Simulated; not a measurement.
SiSe2 (Ibam, No. 72), treated with r²SCAN (PAW).

Numerical settings: plane-wave cutoff 560 eV, 8×8×8 k mesh, Fermi–Dirac smearing 0.01 eV, scalar-relativistic PAW data made under PBE.

Cell (relaxed at this level):

Se₂Si is modelled in the orthorhombic space group Ibam (No. 72), Pearson symbol oI12. Lattice parameters: a = 6.234 Å, b = 10.000 Å, c = 5.878 Å, α = 90.00°, β = 90.00°, γ = 90.00°. Si on 4a is surrounded by 4 Se at 2.284 Å (tetrahedral). Se on 8j sees 2 Si at 2.284 Å (bent). (Neighbours: up to the widest gap in distance over summed covalent radii, below 1.35, at either atom.)
(The calculation used a cell of 6 atoms; values per cell refer to that cell.)

### Question
What does this level give for the band gap, smallest direct gap on the k points sampled and direct gap at Γ?

### Answer

- band gap = 2.31 eV (indirect)
- smallest direct gap on the k points sampled = 2.43 eV
- direct gap at Γ = 3.94 eV

Note: the volume lies 8 % above that of the published cell.

Spin–orbit coupling is not included.

Static lattice: no zero-point or thermal effects.

It cost very roughly 4 core-minutes of CPU time.
